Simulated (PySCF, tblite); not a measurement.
# C6H12: protonation, part 2 of 2

tblite 0.8.0 and PySCF 2.14.0. Atoms count from 0.

## Step 9: Geometry optimisation at PBE0-D3(BJ)/def2-SVP

This step treats C₆H₁₃+, `C[CH+]CCCC`.

The job: settings as JSON, then the geometry in Å.

```
{"job": {"xc": "PBE0", "basis": "def2-SVP", "d3": "d3bj", "grid": 1, "kind": "geom"}, "charge": 1, "multiplicity": 1}
C     -2.855127    -0.651194     0.743867
C     -1.746633     0.246008     0.597094
C     -1.002276     0.452273    -0.603499
C      0.498581     0.747733    -0.428246
C      1.229490    -0.539084    -0.035998
C      2.725269    -0.284862     0.064940
H     -3.155775    -1.143145    -0.178202
H     -3.703816    -0.152705     1.226803
H     -1.448639     0.818644     1.472632
H     -1.192233    -0.309656    -1.364898
H     -1.420755     1.400860    -0.990607
H      0.651712     1.508340     0.337713
H      0.905758     1.122662    -1.366950
H      1.045629    -1.315623    -0.780377
H      0.837651    -0.892991     0.921541
H      3.130714     0.040898    -0.889720
H      2.940944     0.475792     0.810414
H      3.234459    -1.202707     0.348339
H     -2.585168    -1.411368     1.492217
```

Log:

```text
step   0  E = -235.69925952  max force = 0.017511
step   1  E = -235.70278216  max force = 0.004037
step   2  E = -235.70315739  max force = 0.002171
step   3  E = -235.70331155  max force = 0.001266
step   4  E = -235.70334247  max force = 0.000672
step   5  E = -235.70335022  max force = 0.000164
optimisation converged
```

It took 49 s on 1 thread of Arm Neoverse V1, shared host; peak memory 0.66 GiB.

The steps of the relaxation:

```
step  energy from step 0 (eV)  largest force component (eV/Å)
   0                   0.0000                          0.9005
   1                  -0.0959                          0.2076
   2                  -0.1061                          0.1116
   3                  -0.1103                          0.0651
   4                  -0.1111                          0.0346
   5                  -0.1113                          0.0084
```

Distances of close pairs at the start and the end, largest changes first:

```
  bond  before (Å)  after (Å)  change (Å)
C2–H10       1.107      1.150      +0.044
 C2–C3       1.540      1.519      -0.021
C0–H18       1.100      1.118      +0.017
 C1–H8       1.088      1.103      +0.015
C5–H16       1.087      1.101      +0.014
C5–H15       1.087      1.101      +0.014
C4–H14       1.093      1.106      +0.013
C3–H11       1.090      1.103      +0.012
```

The final coordinates are the input of the step that follows.

```
                         at the end point                value
  point group (found at 0.08 Å tolerance)                   C1
rotational constants (GHz, main isotopes)  9.568, 1.368, 1.293
```

## Step 10: Harmonic vibrations (C6H13+): PBE0-D3(BJ)/def2-SVP

The job: settings as JSON, then the geometry in Å.

```
{"job": {"xc": "PBE0", "basis": "def2-SVP", "d3": "d3bj", "grid": 2, "kind": "hessian"}, "charge": 1, "multiplicity": 1}
C     -3.011804    -0.549809     0.666895
C     -1.786811     0.206224     0.564247
C     -0.952913     0.304903    -0.582232
C      0.514276     0.669664    -0.435548
C      1.337568    -0.544390    -0.003691
C      2.819188    -0.231722     0.105483
H     -3.360492    -0.999048    -0.271522
H     -3.802962    -0.012837     1.214965
H     -1.488530     0.804432     1.441856
H     -1.197580    -0.414151    -1.380357
H     -1.543819     1.249764    -0.866941
H      0.627368     1.489890     0.292775
H      0.878917     1.052330    -1.400636
H      1.179071    -1.367848    -0.721174
H      0.953344    -0.908135     0.968101
H      3.231724     0.095596    -0.861097
H      3.011302     0.564060     0.841192
H      3.382117    -1.121711     0.420401
H     -2.723608    -1.375550     1.363057
```

Log:

```text
coarse grid: 14576 points
cycle   1  E = -235.6194992451  dE =  6.090e-01  |g| = 4.005e-01  |ddm| = 4.046e+00
cycle   2  E = -235.5815579419  dE =  3.794e-02  |g| = 5.518e-01  |ddm| = 1.271e+00
cycle   3  E = -235.6658879648  dE = -8.433e-02  |g| = 5.991e-02  |ddm| = 6.762e-01
cycle   4  E = -235.6666710626  dE = -7.831e-04  |g| = 2.892e-02  |ddm| = 8.507e-02
cycle   5  E = -235.6668934573  dE = -2.224e-04  |g| = 5.340e-03  |ddm| = 3.127e-02
cycle   6  E = -235.6669000807  dE = -6.623e-06  |g| = 1.752e-03  |ddm| = 6.505e-03
final grid: 137088 points
cycle   7  E = -235.7033934180  dE = -3.127e-05  |g| = 7.298e-03  |ddm| = 2.640e-02
cycle   8  E = -235.7033900074  dE =  3.411e-06  |g| = 8.233e-03  |ddm| = 1.564e-02
cycle   9  E = -235.7034079916  dE = -1.798e-05  |g| = 5.158e-04  |ddm| = 8.320e-03
cycle  10  E = -235.7034080591  dE = -6.753e-08  |g| = 1.369e-04  |ddm| = 7.071e-04
cycle  11  E = -235.7034080640  dE = -4.847e-09  |g| = 3.551e-05  |ddm| = 1.708e-04
cycle  12  E = -235.7034080643  dE = -3.217e-10  |g| = 1.414e-05  |ddm| = 5.507e-05
cycle  13  E = -235.7034080643  dE = -5.321e-11  |g| = 2.295e-06  |ddm| = 1.504e-05
converged SCF energy = -235.7034080643

mode    cm-1
  1      56.3
  2      92.5
  3     136.8
  4     189.6
  5     249.1
  6     280.9
  7     285.1
  8     359.5
  9     439.3
 10     536.7
 11     725.2
 12     753.1
 13     823.2
 14     860.2
 15     921.7
 16     943.1
 17    1025.0
 18    1053.9
 19    1080.6
 20    1113.5
 21    1131.8
 22    1199.4
 23    1240.4
 24    1253.1
 25    1277.3
 26    1299.9
 27    1309.5
 28    1316.7
 29    1332.0
 30    1372.6
 31    1386.5
 32    1405.6
 33    1450.2
 34    1457.9
 35    1464.5
 36    1468.7
 37    1477.9
 38    1571.8
 39    2721.4
 40    2967.3
 41    3030.8
 42    3065.0
 43    3077.4
 44    3093.7
 45    3105.6
 46    3125.7
 47    3146.6
 48    3149.4
 49    3160.2
 50    3171.6
 51    3208.6
ZPE 456.759  H(298)-E 481.707  G(298)-E 372.526 kJ/mol  S 366.20 J/(mol K)
```

Wall time 11 min (1 thread of Arm Neoverse V1, shared host); peak memory 2.2 GiB.

Zero-point energy 456.76 kJ/mol (xTB gave 446.30).

## Step 11: Single point (C₆H₁₃+): wB97X-D3(BJ)/def2-TZVP

Geometry: PBE0-D3(BJ)/def2-SVP.

Settings changed since step 10:

```diff
@@ -1,2 +1,2 @@
-{"job": {"xc": "PBE0", "basis": "def2-SVP", "d3": "d3bj", "grid": 2, "kind": "hessian"}, "charge": 1, "multiplicity": 1}
+{"job": {"kind": "sp", "xc": "wB97X", "basis": "def2-TZVP", "d3": "d3bj", "grid": 2}, "charge": 1, "multiplicity": 1}
 C     -3.011804    -0.549809     0.666895
```

Log:

```text
coarse grid: 14576 points
cycle   1  E = -236.3466226039  dE =  1.015e+00  |g| = 3.986e-01  |ddm| = 2.813e+00
cycle   2  E = -236.3807748463  dE = -3.415e-02  |g| = 2.740e-01  |ddm| = 7.646e-01
cycle   3  E = -236.3988279193  dE = -1.805e-02  |g| = 4.183e-02  |ddm| = 2.080e-01
cycle   4  E = -236.3993243569  dE = -4.964e-04  |g| = 1.062e-02  |ddm| = 9.117e-02
cycle   5  E = -236.3993561332  dE = -3.178e-05  |g| = 3.553e-03  |ddm| = 1.567e-02
cycle   6  E = -236.3993603110  dE = -4.178e-06  |g| = 9.559e-04  |ddm| = 6.279e-03
final grid: 137088 points
cycle   7  E = -236.3795327580  dE = -6.183e-05  |g| = 3.036e-03  |ddm| = 4.072e-02
cycle   8  E = -236.3795344662  dE = -1.708e-06  |g| = 1.746e-03  |ddm| = 4.658e-03
cycle   9  E = -236.3795351544  dE = -6.882e-07  |g| = 2.887e-04  |ddm| = 1.411e-03
cycle  10  E = -236.3795351870  dE = -3.260e-08  |g| = 9.379e-05  |ddm| = 5.016e-04
cycle  11  E = -236.3795351901  dE = -3.107e-09  |g| = 2.603e-05  |ddm| = 1.153e-04
converged SCF energy = -236.3795351901
```

Run time: 18 s. Hardware: 1 thread of Arm Neoverse V1, shared host; peak memory 1.1 GiB.

## Step 12: Single point (C6H12): wB97X-D3(BJ)/def2-TZVP in diethylether

Geometry: PBE0-D3(BJ)/def2-SVP.

The job: settings as JSON, then the geometry in Å.

```
{"job": {"kind": "sp", "xc": "wB97X", "basis": "def2-TZVP", "d3": "d3bj", "grid": 2, "solvent": "diethylether"}, "charge": 0, "multiplicity": 1}
C     -2.654959    -0.641810     0.704890
C     -1.847698     0.403826     0.520560
C     -1.066873     0.695878    -0.721940
C      0.442870     0.775203    -0.485651
C      1.067689    -0.539769    -0.039988
C      2.566748    -0.444487     0.192776
H     -2.808013    -1.388451    -0.081555
H     -3.195972    -0.789882     1.643274
H     -1.721815     1.123715     1.341135
H     -1.286986    -0.069169    -1.486089
H     -1.408935     1.660745    -1.137511
H      0.652775     1.554452     0.270004
H      0.933091     1.118746    -1.413185
H      0.855913    -1.313293    -0.799804
H      0.566821    -0.886133     0.880142
H      3.097998    -0.141627    -0.724188
H      2.803629     0.300935     0.969266
H      2.989119    -1.407294     0.518336
```

Log:

```text
final grid: 131712 points
cycle   1  E = -236.0704618851  dE = -8.220e-05  |g| = 5.345e-03  |ddm| = 7.220e-02
cycle   2  E = -236.0704707973  dE = -8.912e-06  |g| = 3.215e-03  |ddm| = 1.899e-02
cycle   3  E = -236.0704736830  dE = -2.886e-06  |g| = 8.462e-04  |ddm| = 4.397e-03
cycle   4  E = -236.0704740853  dE = -4.023e-07  |g| = 3.751e-04  |ddm| = 4.180e-03
cycle   5  E = -236.0704741396  dE = -5.432e-08  |g| = 8.920e-05  |ddm| = 8.474e-04
cycle   6  E = -236.0704741434  dE = -3.728e-09  |g| = 2.188e-05  |ddm| = 2.482e-04
converged SCF energy = -236.0704741434
```

Wall time 14 s (1 thread of Arm Neoverse V1, shared host); peak memory 1.4 GiB.

## Step 13: Single point (C6H13+): wB97X-D3(BJ)/def2-TZVP in diethylether

Geometry: PBE0-D3(BJ)/def2-SVP.

The job: settings as JSON, then the geometry in Å.

```
{"job": {"kind": "sp", "xc": "wB97X", "basis": "def2-TZVP", "d3": "d3bj", "grid": 2, "solvent": "diethylether"}, "charge": 1, "multiplicity": 1}
C     -3.011804    -0.549809     0.666895
C     -1.786811     0.206224     0.564247
C     -0.952913     0.304903    -0.582232
C      0.514276     0.669664    -0.435548
C      1.337568    -0.544390    -0.003691
C      2.819188    -0.231722     0.105483
H     -3.360492    -0.999048    -0.271522
H     -3.802962    -0.012837     1.214965
H     -1.488530     0.804432     1.441856
H     -1.197580    -0.414151    -1.380357
H     -1.543819     1.249764    -0.866941
H      0.627368     1.489890     0.292775
H      0.878917     1.052330    -1.400636
H      1.179071    -1.367848    -0.721174
H      0.953344    -0.908135     0.968101
H      3.231724     0.095596    -0.861097
H      3.011302     0.564060     0.841192
H      3.382117    -1.121711     0.420401
H     -2.723608    -1.375550     1.363057
```

Log:

```text
final grid: 137088 points
cycle   1  E = -236.4515080547  dE = -1.198e-03  |g| = 1.568e-02  |ddm| = 2.423e-01
cycle   2  E = -236.4516137972  dE = -1.057e-04  |g| = 8.682e-03  |ddm| = 5.922e-02
cycle   3  E = -236.4516368610  dE = -2.306e-05  |g| = 2.525e-03  |ddm| = 1.349e-02
cycle   4  E = -236.4516412598  dE = -4.399e-06  |g| = 5.025e-04  |ddm| = 1.149e-02
cycle   5  E = -236.4516414329  dE = -1.732e-07  |g| = 2.028e-04  |ddm| = 1.461e-03
cycle   6  E = -236.4516414594  dE = -2.649e-08  |g| = 6.341e-05  |ddm| = 5.024e-04
cycle   7  E = -236.4516414641  dE = -4.676e-09  |g| = 1.896e-05  |ddm| = 2.194e-04
converged SCF energy = -236.4516414641
```

Run time: 17 s. Hardware: 1 thread of Arm Neoverse V1, shared host; peak memory 1.4 GiB.

## Step 14: Protonation: wB97X-D3(BJ)/def2-TZVP

This step combines the energies above: geometries from PBE0-D3(BJ)/def2-SVP, zero-point and thermal terms from PBE0-D3(BJ)/def2-SVP.

The job: settings as JSON, then the geometry in Å.

```
{"job": {"kind": "pa", "geom": {"xc": "PBE0", "basis": "def2-SVP", "d3": "d3bj", "grid": 1}, "hess": 1, "level": {"xc": "wB97X", "basis": "def2-TZVP", "d3": "d3bj", "solvents": ["diethylether"]}}, "charge": 0, "multiplicity": 1}
C     -2.654959    -0.641810     0.704890
C     -1.847698     0.403826     0.520560
C     -1.066873     0.695878    -0.721940
C      0.442870     0.775203    -0.485651
C      1.067689    -0.539769    -0.039988
C      2.566748    -0.444487     0.192776
H     -2.808013    -1.388451    -0.081555
H     -3.195972    -0.789882     1.643274
H     -1.721815     1.123715     1.341135
H     -1.286986    -0.069169    -1.486089
H     -1.408935     1.660745    -1.137511
H      0.652775     1.554452     0.270004
H      0.933091     1.118746    -1.413185
H      0.855913    -1.313293    -0.799804
H      0.566821    -0.886133     0.880142
H      3.097998    -0.141627    -0.724188
H      2.803629     0.300935     0.969266
H      2.989119    -1.407294     0.518336
```

Output (the driver's rows laid out field by field):

```text
protonation site by site, wB97X-D3(BJ)/def2-TZVP // PBE0-D3(BJ)/def2-SVP

row 1
  formula                 C6H13
  charge                  1
  multiplicity            1
  smiles                  C[CH+]CCCC
  kept                    yes
  pieces                  1
  point_group             C1
  atom                    0
  element                 C
  electronic              816.22
  enthalpy                798.96
  free_energy             770.23
  solution                diethylether 954.77
  share_gas               1.0
  share_solution          diethylether 1.0
```

Wall time 22 min (1 thread of Arm Neoverse V1, shared host); peak memory 1.4 GiB.

Energy given off on adding a proton (kJ/mol, gas phase, 298 K for the thermal columns):

```
site     product  electronic  enthalpy  free energy
  C0  C[CH+]CCCC       816.2     799.0        770.2
```

Free energies in a continuum (kJ/mol, same sign; the bare proton is left unsolvated, so these are no solution acidities or basicities): diethylether: C0 954.8.

## Step 15: Summary of results

The summary covers parts 1 to 2.

```
                                          quantity                 value
         strongest single infrared mode (GFN2-xTB)  2987 cm⁻¹, 72 km/mol
                      zero-point energy (GFN2-xTB)        102.4 kcal/mol
                                       point group                    C1
              rotational constants (main isotopes)  7.26, 1.66, 1.48 GHz
proton affinity (−ΔH), C0 (wB97X-D3(BJ)/def2-TZVP)          799.0 kJ/mol
```

All 48 modes are real, so the xTB geometry is a minimum. GFN2-xTB is a fitted tight-binding method: band positions and strengths are rough. Its intensities can rank the bands wrongly. Relaxing lowered the energy by 0.061 eV in 4 steps; the close pair that moved most is C0–H6, from 1.078 to 1.095 Å (PBE0/def2-SVP). The proton affinity (−ΔH) at C0 is 799.0 kJ/mol at wB97X-D3(BJ)/def2-TZVP; zero-point and thermal terms move it by -17.2 kJ/mol from the electronic value.
